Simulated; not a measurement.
## Structure relaxation of AsAu2

Computed with an electronic-structure code, DFT PBE, scalar-relativistic, plane waves, PAW. Cutoff 420 eV, Γ-centred k mesh, Gaussian smearing, no spin polarisation in the final step.

The start puts AsAu2 on the rutile structure type (P4_2/mnm, No. 136), with As in place of Ti, Au in place of O, at a guessed volume.

```
As Au
1.0
     5.75119    0.00000    0.00000
     0.00000    5.75119    0.00000
     0.00000    0.00000    3.70435
As Au
2 4
Cartesian
  0.0000 0.0000 0.0000
  2.8756 2.8756 1.8522
  1.7599 1.7599 0.0000
  1.1157 4.6355 1.8522
  3.9913 3.9913 0.0000
  4.6355 1.1157 1.8522
```

Cell and atoms relax at zero pressure; the relaxation can't lower the symmetry of the start. After a coarse first stage the cell is made exact in the group found at 0.06 Å.

Formation energies are uncorrected and refer to the elements' standard structures at the same level.

(1) Which crystal results?

(2) What are its volume, energy, density and gap?

## Answers

(1) It keeps P4_2/mnm (No. 136). The result has the rutile structure. Conventional cell: a = 5.555 Å, c = 4.473 Å. Around As lie 6 Au at 2.54–2.63 Å; Au has 3 As at 2.54–2.63 Å and 1 Au at 2.78 Å.

```cif
data_structure
_symmetry_space_group_name_H-M 'P4_2/mnm'
_symmetry_Int_Tables_number 136
_cell_length_a 5.5552
_cell_length_b 5.5552
_cell_length_c 4.4730
_cell_angle_alpha 90.000
_cell_angle_beta 90.000
_cell_angle_gamma 90.000
_cell_volume 138.04
loop_
_atom_site_label
_atom_site_type_symbol
_atom_site_symmetry_multiplicity
_atom_site_Wyckoff_symbol
_atom_site_fract_x
_atom_site_fract_y
_atom_site_fract_z
_atom_site_occupancy
As1 As 2 a 0.00000 0.00000 0.00000 1
Au1 Au 4 f 0.32287 0.32287 0.00000 1
```

(2) The volume per atom is 23.01 Å³ and the density is 11.28 g/cm³. The energy over the elements is 0.24 eV/atom. The gap on the 8×8×8 mesh is 0 eV (a metal).

The final run used a 8×8×8 mesh on its 6-atom cell and 0.10 eV smearing. The k mesh leaves about 4 meV/atom of noise in metals. Spin–orbit coupling is left out. Symmetry constrained the relaxation, so the result can be a saddle point.

Cost: 3 runs of about 6.6 core-minutes in all, on Arm Neoverse V1 (shared hosts).